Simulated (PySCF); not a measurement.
Spin-orbit coupling and the first ionisation energy along group 16

Two-component X2C-1e calculated with PySCF 2.14: MP2 on generalised Hartree-Fock spinors (GMP2), with spin-orbit coupling off and on (screened by Boettger's factors); no Breit or QED terms. Values in eV; the references (NIST) lie between the lowest levels. Elements whose determinants are no pure J levels are left out.

```csv
element,configurations,spin-free,with spin-orbit,shift,reference
"O (x2c-TZVPPall-2c, 1s2 frozen)",[He] 2s2 2p4 → [He] 2s2 2p3,13.245,13.255,0.010,13.618
"S (x2c-TZVPPall-2c, [Ne] frozen)",[Ne] 3s2 3p4 → [Ne] 3s2 3p3,9.960,9.986,0.026,10.360
"Se (x2c-TZVPPall-2c, [Ne] frozen)",[Ar] 3d10 4s2 4p4 → [Ar] 3d10 4s2 4p3,9.289,9.403,0.114,9.752
"Te (x2c-TZVPPall-2c, [Ar] 3d10 frozen)",[Kr] 4d10 5s2 5p4 → [Kr] 4d10 5s2 5p3,8.431,8.661,0.230,9.010
"Po (x2c-TZVPPall-2c, [Kr] 4d10 4f14 frozen)",[Xe] 4f14 5d10 6s2 6p4 → [Xe] 4f14 5d10 6s2 6p3,8.007,8.252,0.246,8.418
```

The largest shift is at Po, 0.246 eV, where spin-orbit coupling lowers the species with more electrons by more than the one with fewer (starting occupations 6p1/2^2 6p3/2^2 and 6p1/2^2 6p3/2^1).

What remains against the references is mostly the basis and correlation beyond MP2.
